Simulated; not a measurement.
Born–Oppenheimer molecular dynamics of H2LiOSi (5 atoms, charge 1, multiplicity 1). It starts at the highest image of a converged band. Of that band: Neighbouring images differ by up to 2.1 eV, so the band resolves the path poorly. A vibrational analysis at the climbing image gives one clearly imaginary mode, 1614i cm⁻¹: a first-order saddle point.

Computed with RKS PBE0-D4/def2-SVP.

* ensemble: NVE (velocity Verlet)
* time step: 0.5 fs
* steps asked: 200
* starting velocities drawn for: 100 K
* seed: 5813

Frames 2.5 fs apart, positions in Å, forces in eV/Å.

Velocities at 60.0 fs (Å/ps):

```
Li 2.27 0.68 -1.54
O -5.07 -1.32 5.61
Si 0.02 0.81 -1.40
H 46.70 57.18 30.66
H 17.75 -63.37 -69.97
```

```xyz
5
Properties=species:S:1:pos:R:3:forces:R:3 time_fs=60.0 energy_less_start_eV=-0.833 T=2247
Li -1.608 -0.052 1.648 -0.10 0.04 0.10
O -0.409 0.083 0.415 0.35 -2.10 -1.64
Si 0.717 -0.020 -0.702 0.99 6.31 2.95
H 1.523 -0.174 -1.902 -0.48 -2.07 -1.12
H 1.475 1.482 -0.397 -0.76 -2.17 -0.29
5
Properties=species:S:1:pos:R:3:forces:R:3 time_fs=62.5 energy_less_start_eV=-0.773 T=2087
Li -1.603 -0.050 1.645 -0.23 0.01 0.22
O -0.420 0.076 0.426 1.08 -1.81 -2.13
Si 0.718 -0.012 -0.702 0.20 4.25 2.24
H 1.625 -0.098 -1.862 -0.75 -2.55 -1.16
H 1.498 1.274 -0.571 -0.30 0.09 0.83
5
Properties=species:S:1:pos:R:3:forces:R:3 time_fs=65.0 energy_less_start_eV=-0.481 T=1344
Li -1.600 -0.048 1.643 -0.31 -0.01 0.29
O -0.428 0.062 0.428 1.53 -1.38 -2.34
Si 0.719 0.005 -0.698 -1.44 0.08 0.98
H 1.679 -0.173 -1.888 -1.48 -2.63 -0.46
H 1.512 1.083 -0.697 1.69 3.94 1.52
5
Properties=species:S:1:pos:R:3:forces:R:3 time_fs=67.5 energy_less_start_eV=-1.178 T=3132
Li -1.599 -0.046 1.645 -0.31 -0.01 0.28
O -0.430 0.043 0.422 1.56 -0.98 -2.18
Si 0.717 0.023 -0.691 0.09 0.31 0.00
H 1.646 -0.401 -1.939 -2.06 -1.69 0.73
H 1.609 1.096 -0.737 0.72 2.37 1.17
5
Properties=species:S:1:pos:R:3:forces:R:3 time_fs=70.0 energy_less_start_eV=-1.890 T=4967
Li -1.601 -0.044 1.648 -0.20 0.00 0.18
O -0.426 0.020 0.408 1.11 -0.62 -1.57
Si 0.716 0.042 -0.685 2.36 1.40 -0.82
H 1.493 -0.727 -1.948 -1.96 -0.04 1.68
H 1.746 1.246 -0.709 -1.31 -0.74 0.54
5
Properties=species:S:1:pos:R:3:forces:R:3 time_fs=72.5 energy_less_start_eV=-2.054 T=5393
Li -1.605 -0.042 1.653 -0.04 -0.01 0.00
O -0.418 -0.005 0.388 0.39 -0.22 -0.64
Si 0.720 0.064 -0.680 2.58 0.60 -1.18
H 1.226 -1.055 -1.859 -1.17 1.47 1.84
H 1.813 1.361 -0.648 -1.76 -1.85 -0.02
5
Properties=species:S:1:pos:R:3:forces:R:3 time_fs=75.0 energy_less_start_eV=-2.127 T=5579
Li -1.609 -0.041 1.658 0.14 -0.02 -0.21
O -0.408 -0.031 0.366 -0.39 0.26 0.40
Si 0.729 0.086 -0.678 1.65 -0.80 -1.05
H 0.891 -1.298 -1.665 0.00 2.38 1.26
H 1.777 1.372 -0.587 -1.40 -1.81 -0.40
5
Properties=species:S:1:pos:R:3:forces:R:3 time_fs=77.5 energy_less_start_eV=-1.956 T=5134
Li -1.612 -0.039 1.661 0.30 -0.03 -0.38
O -0.400 -0.056 0.345 -1.08 0.83 1.43
Si 0.741 0.107 -0.677 -0.51 -2.91 -0.60
H 0.556 -1.403 -1.397 1.22 2.44 0.12
H 1.663 1.280 -0.550 0.07 -0.33 -0.56
5
Properties=species:S:1:pos:R:3:forces:R:3 time_fs=80.0 energy_less_start_eV=-1.060 T=2834
Li -1.613 -0.038 1.661 0.38 -0.04 -0.47
O -0.397 -0.078 0.330 -1.71 1.38 2.41
Si 0.752 0.122 -0.679 -3.37 -5.68 -0.42
H 0.292 -1.368 -1.124 2.03 1.51 -1.19
H 1.561 1.180 -0.544 2.67 2.83 -0.33
5
Properties=species:S:1:pos:R:3:forces:R:3 time_fs=82.5 energy_less_start_eV=-0.626 T=1709
Li -1.610 -0.037 1.657 0.34 -0.04 -0.42
O -0.399 -0.095 0.323 -2.11 1.65 3.05
Si 0.757 0.125 -0.681 -1.74 -3.08 -0.27
H 0.145 -1.246 -0.919 1.82 -0.25 -2.04
H 1.598 1.224 -0.559 1.70 1.72 -0.33
5
Properties=species:S:1:pos:R:3:forces:R:3 time_fs=85.0 energy_less_start_eV=-0.361 T=1029
Li -1.604 -0.036 1.650 0.19 -0.04 -0.26
O -0.409 -0.105 0.328 -1.72 1.74 2.80
Si 0.758 0.122 -0.683 1.28 1.44 0.10
H 0.102 -1.139 -0.834 0.88 -2.11 -2.31
H 1.732 1.365 -0.594 -0.64 -1.03 -0.34
5
Properties=species:S:1:pos:R:3:forces:R:3 time_fs=87.5 energy_less_start_eV=-0.326 T=943
Li -1.597 -0.035 1.640 0.03 -0.03 -0.08
O -0.426 -0.109 0.343 -0.37 1.89 1.62
Si 0.761 0.121 -0.686 0.79 1.88 0.95
H 0.118 -1.149 -0.885 0.98 -1.81 -2.25
H 1.835 1.454 -0.649 -1.43 -1.92 -0.25
```

Of the whole run (100 fs, mean temperature of the second half 3438 K): The conserved energy stayed within 1.4 meV per atom of its start (net change -0.77 meV per atom), so the integration is sound. The system heated up, since it started high on the potential surface and ran downhill. A run of 0.1 ps of so small a system gives no equilibrium averages. The orbitals stay closed-shell, which can raise the energy where a bond breaks towards radicals; this wasn't checked here. Limits of this set-up: the dipole of an ion depends on the origin.

Time of the run: 4.2 min on 1 thread of AMD EPYC 7R43 64-Core Processor (Zen 3), with other jobs on the host, peak memory 0.12 GiB.
